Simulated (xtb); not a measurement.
# C4H8ClF (SMILES CCC(Cl)CF): GFN1-xTB

What is the vertical ionisation energy of C4H8ClF at GFN1-xTB? 

The calculation is run with xtb 6.7.1.

12 further runs of the same task are left out: 12 set aside as unsound or not needed.

### 1 The structure to begin with

The species is C4H8ClF (14 atoms), meant as a singlet with charge 0. As SMILES, `CCC(Cl)CF`. Geometry: relaxed at GFN2-xTB. This is one conformer, not always the lowest.

Bond lengths: C1–C2 1.524 Å, C2–C3 1.524 Å, C3–Cl4 1.795 Å, C3–C5 1.522 Å, C5–F6 1.369 Å, C1–H7 1.087 Å, C1–H8 1.086 Å, C1–H9 1.087 Å, C2–H10 1.091 Å, C2–H11 1.093 Å, C3–H12 1.093 Å, C5–H13 1.096 Å, C5–H14 1.094 Å. Some angles: C1–C2–C3 112.2°, C2–C3–Cl4 109.7°, C2–C3–C5 111.9°, Cl4–C3–C5 108.8°, C3–C5–F6 110.9°, C1–C2–H10 109.8°, C1–C2–H11 109.5°, C3–C2–H10 109.0°, C3–C2–H11 108.2°, C2–C1–H7 110.1°.

### 2 Energy and forces at GFN1-xTB

in.coord

```
$coord angs
     0.0837600    -1.6199700     1.0973400  C
     0.3933400    -0.6972600    -0.0749400  C
    -0.3358200     0.6370800     0.0342500  C
    -2.1081800     0.3687700    -0.0597500  Cl
     0.0732900     1.6004000    -1.0708200  C
    -0.3633100     2.8691500    -0.7985200  F
     0.5980900    -2.5689100     0.9719400  H
    -0.9839300    -1.8107800     1.1576400  H
     0.4086400    -1.1717600     2.0332300  H
     0.1107500    -1.1819300    -1.0110200  H
     1.4669600    -0.4970200    -0.1068300  H
    -0.1546600     1.1031700     1.0065300  H
     1.1653200     1.6563200    -1.1432900  H
    -0.3542400     1.3127300    -2.0357700  H
$end
```

The run is started by

```sh
$ xtb in.coord --gfn1 --json --grad -P 1 | tee out.txt
```

Output, shortened:

```text
* xtb version 6.7.1
[...]
[WARNING] Please study the warnings concerning your input carefully
-1- prog_main_parseArguments: The use of '--gfn1' is discouraged, please use '--gfn 1' next time
########################################################################
[...]
          :  # basis functions                  46          :
[...]
          :  # electrons                        38          :
[...]
          :  Hamiltonian                  GFN1-xTB          :
[...]
          :  net charge                          0          :
          :  unpaired electrons                  0          :
[...]
   *** convergence criteria satisfied after 9 iterations ***
[...]
         ::                     SUMMARY                     ::
         :::::::::::::::::::::::::::::::::::::::::::::::::::::
         :: total energy             -22.176172413642 Eh    ::
         :: gradient norm              0.011301823558 Eh/a0 ::
         :: HOMO-LUMO gap              6.758384461526 eV    ::
         ::.................................................::
         :: SCC energy               -22.353674984855 Eh    ::
         :: -> electrostatic           0.024530223595 Eh    ::
         :: repulsion energy           0.182628037895 Eh    ::
         :: dispersion energy         -0.005125466681 Eh    ::
         :: halogen bond corr.         0.000000000000 Eh    ::
         :: add. restraining           0.000000000000 Eh    ::
         :: total charge               0.000000000000 e     ::
         :::::::::::::::::::::::::::::::::::::::::::::::::::::
[...]
        19        2.0000           -0.4554417             -12.3932 (HOMO)
        20                         -0.2070757              -5.6348 (LUMO)
[...]
     #   Z sym  total        # sym  WBO       # sym  WBO       # sym  WBO
 ---------------------------------------------------------------------------
     1   6 C    3.995 --     2 C    1.017     9 H    0.987     7 H    0.986
                             8 H    0.985
     2   6 C    3.995 --     1 C    1.017     3 C    1.006    10 H    0.979
                            11 H    0.973
     3   6 C    3.948 --     2 C    1.006     5 C    1.004    12 H    0.978
                             4 Cl   0.926
     4  17 Cl   1.019 --     3 C    0.926
     5   6 C    3.882 --     3 C    1.004    14 H    0.973    13 H    0.969
                             6 F    0.914
     6   9 F    1.002 --     5 C    0.914
     7   1 H    1.004 --     1 C    0.986
     8   1 H    1.014 --     1 C    0.985
     9   1 H    1.003 --     1 C    0.987
[...]
          | TOTAL ENERGY              -22.176172413642 Eh   |
          | GRADIENT NORM               0.011301823558 Eh/α |
          | HOMO-LUMO GAP               6.758384461526 eV   |
           -------------------------------------------------
[...]
```

Standard error:

```text
normal termination of xtb
```

It took 0.029 s on 1 thread of AMD EPYC 9R45 (Zen 5), shared host.

### 3 The doublet cation, same level

start.xyz

```xyz
14
C4H8ClF
C      0.08376    -1.61997     1.09734
C      0.39334    -0.69726    -0.07494
C     -0.33582     0.63708     0.03425
Cl    -2.10818     0.36877    -0.05975
C      0.07329     1.60040    -1.07082
F     -0.36331     2.86915    -0.79852
H      0.59809    -2.56891     0.97194
H     -0.98393    -1.81078     1.15764
H      0.40864    -1.17176     2.03323
H      0.11075    -1.18193    -1.01102
H      1.46696    -0.49702    -0.10683
H     -0.15466     1.10317     1.00653
H      1.16532     1.65632    -1.14329
H     -0.35424     1.31273    -2.03577
```

The run is started by

```sh
$ xtb start.xyz --grad -c 1 --uhf 1 --gfn 1 --json -P 1 > start.out 2> xtb.err
```

Output, shortened:

```text
* xtb version 6.7.1
[...]
          :  # basis functions                  46          :
[...]
          :  # electrons                        37          :
[...]
          :  Hamiltonian                  GFN1-xTB          :
[...]
          :  net charge                          1          :
          :  unpaired electrons                  1          :
[...]
   *** convergence criteria satisfied after 14 iterations ***
[...]
         ::                     SUMMARY                     ::
         :::::::::::::::::::::::::::::::::::::::::::::::::::::
         :: total energy             -21.612120783048 Eh    ::
         :: gradient norm              0.046939195971 Eh/a0 ::
         :: HOMO-LUMO gap              6.261584351976 eV    ::
         ::.................................................::
         :: SCC energy               -21.789623354262 Eh    ::
         :: -> electrostatic           0.127124551591 Eh    ::
         :: repulsion energy           0.182628037895 Eh    ::
         :: dispersion energy         -0.005125466681 Eh    ::
         :: halogen bond corr.         0.000000000000 Eh    ::
         :: add. restraining           0.000000000000 Eh    ::
         :: total charge               1.000000000001 e     ::
         :::::::::::::::::::::::::::::::::::::::::::::::::::::
[...]
        19        1.1985           -0.6718020             -18.2807 (HOMO)
        20                         -0.4416930             -12.0191 (LUMO)
[...]
          | TOTAL ENERGY              -21.612120783048 Eh   |
          | GRADIENT NORM               0.046939195971 Eh/α |
          | HOMO-LUMO GAP               6.261584351976 eV   |
           -------------------------------------------------
[...]
```

Standard error:

```text
normal termination of xtb
```

It took 0.029 s on 1 thread of AMD EPYC 9R45 (Zen 5), shared host.

### 4 Summary of results

At GFN1-xTB:

```
                                          quantity          value
                     singlet C4H8ClF: total energy   -22.17617 Eh
                    singlet C4H8ClF: dipole moment         3.33 D
                      singlet C4H8ClF: HOMO energy      -12.39 eV
                      singlet C4H8ClF: LUMO energy       -5.63 eV
                    singlet C4H8ClF: HOMO–LUMO gap        6.76 eV
                singlet C4H8ClF: dispersion energy  -13.46 kJ/mol
         singlet C4H8ClF: largest force on an atom     0.420 eV/Å
                      doublet cation: total energy   -21.61212 Eh
       doublet cation: HOMO energy (partly filled)      -18.28 eV
                       doublet cation: LUMO energy      -12.02 eV
                 doublet cation: dispersion energy  -13.46 kJ/mol
          doublet cation: largest force on an atom     1.454 eV/Å
vertical ionisation energy (to the doublet cation)      15.349 eV
```

Removing an electron at fixed nuclei costs 15.35 eV (1481 kJ/mol). The largest force (singlet C4H8ClF) is 0.42 eV/Å: the shape isn't a stationary point for this species at this level. No empirical shift is applied, and without it xTB methods put this difference several eV too high. Mulliken charges (singlet C4H8ClF) run from -0.28 on F6 to +0.20 on C5.
